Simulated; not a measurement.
Mulliken charges of C2H2FNO (`N#COCF`) from B3LYP/def2-TZVPP (PBE0-D4/def2-TZVP geometry).

```
atom   x (Å)   y (Å)   z (Å)  charge (e)
  N1  -1.802   1.516   0.838      -0.052
  C2  -0.776   1.002   0.727       0.032
  O3   0.385   0.447   0.648      -0.222
  C4   0.511  -0.586  -0.317       0.186
  F5   0.589  -0.046  -1.551      -0.194
  H6   1.448  -1.086  -0.075       0.129
  H7  -0.356  -1.247  -0.271       0.121
```

Q: By hand: the dipole of these point charges (1 e Å = 4.8032 D).

A: Σ q r = (0.108, -0.537, 0.035) e Å, of length 0.549 e Å = 2.64 D.

Q: How does the dipole of the full density compare? (An estimate is asked.)

A: The calculation gave: (0.554, -0.686, -0.038) e Å, 4.24 D; the point charges give 0.62 times that, at 28° from its direction.

Point charges leave out the atoms' own dipoles, such as those of lone pairs, and Mulliken's split depends on the basis, so the two needn't agree.

B3LYP here is the variant with VWN-RPA as its local correlation; programs differ in this.

Wall-clock times of runs on this molecule (7 atoms): PBE0-D4/def2-TZVPP single point, 1.8 s; PBE0-D4/def2-TZVP relaxation, 23 s. They ran on 2 threads of AMD EPYC 7R13. The hosts were shared, and the program was a development build.
